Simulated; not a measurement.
Bi₂OS₂ (P4/nmm, No. 129; cell taken from a computed entry): smallest direct gap on the k points sampled by level of theory

No measured value is used here.

| level (code) | value (eV) |
|---|---|
| LDA | 0.92 |
| PBEsol | 0.94 |
| r²SCAN | 1.19 |
| HSE06 | 1.28 |
| PBE0 | 1.83 |

Computed values are for a static lattice. Levels without +SOC have no spin–orbit coupling; where heavier elements are present it shifts gaps, mostly down, and can invert bands.  Values are at the PBEsol cell. Cutoffs and k meshes differ between the levels (8×8×4 for LDA, PBEsol and r²SCAN, 6×6×2 for HSE06 and PBE0). The hybrids' gaps depend on the k points sampled: on the 6×6×2 mesh alone they are 1.36 eV (HSE06) and 1.94 eV (PBE0), so the small step from r²SCAN to HSE06 is not resolved. The program's density-functional and Hartree–Fock values are scalar-relativistic unless marked +SOC, with PAW data made under PBE.

The program is a first-principles code.
